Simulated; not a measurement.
How the TO phonon frequency at X of zinc-blende AlP moves with the method

No measured value is used here.

```tsv
level (code)	value (cm⁻¹)	cell (Å³/atom)
LDA	414	20.05
BLYP	376	21.50
PBE	397	20.88
revPBE	391	21.19
RPBE	389	21.29
PBE-D3(BJ)	418	20.26
B3LYP (VWN-RPA form)	396	20.99
HSE06	414	20.52
LC-ωPBE	438	20.01
Hartree–Fock	415	21.23
```

PBE-D3(BJ): the dispersion coefficients are held fixed in the derivatives. Each level is taken at its own relaxed cell. K meshes differ between the levels. The program's density-functional and Hartree–Fock values are scalar-relativistic unless marked +SOC, with PAW data made under PBE.

The program is a quantum-chemistry and plane-wave code.
